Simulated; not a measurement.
`COC1(F)C=C1` and `CC1(F)C=C1` differ in one atom or group.

PBE0-D4/def2-TZVP geometries, multiplicity 1. Each molecule was computed in one conformer, which needn't be the lowest.

| property | `COC1(F)C=C1` |
| --- | --- |
| HOMO–LUMO gap (PBE/def2-TZVPP) / eV | 4.76 |
| HOMO energy (B3LYP/def2-TZVPP) / eV | -7.54 |
| HOMO energy (ωB97M-V/def2-TZVPP) / eV | -10.11 |
| LUMO energy (PBE/def2-TZVPP) / eV | -1.48 |
| HOMO–LUMO gap (PBE0/def2-TZVPP) / eV | 7.38 |
| LUMO energy (ωB97M-V/def2-TZVPP) / eV | 1.78 |

(1) Give the same properties after the change, and the shifts. (An estimate is asked.)

## Answers

(1) The calculation gave: 
```
                             property  `CC1(F)C=C1`  shift
  HOMO–LUMO gap (PBE/def2-TZVPP) / eV          5.29   0.53
  HOMO energy (B3LYP/def2-TZVPP) / eV         -7.87  -0.33
HOMO energy (ωB97M-V/def2-TZVPP) / eV        -10.37  -0.26
    LUMO energy (PBE/def2-TZVPP) / eV         -1.33   0.15
 HOMO–LUMO gap (PBE0/def2-TZVPP) / eV          7.83   0.45
LUMO energy (ωB97M-V/def2-TZVPP) / eV          1.91   0.13
```

With PBE0 the HOMO falls by 0.31 eV and the LUMO rises by 0.14 eV, so the gap widens by about 0.45 eV. PBE moves the HOMO by -0.39 eV and ωB97M-V by -0.26 eV.

B3LYP here is the variant with VWN-RPA as its local correlation; programs differ in this.

Positive LUMOs are unbound, so they and the gaps depend on the basis.

Wall-clock times of runs on species here (10 to 11 atoms): PBE0-D4/def2-TZVPP single point (2 runs), 2.6 to 4 s each on 2 to 4 threads; PBE0-D4/def2-TZVP vibrational analysis, 3.4 min on 2 threads. They ran on Arm Neoverse V1 or Arm Neoverse V2. The hosts were shared with other jobs. The program was a development build.
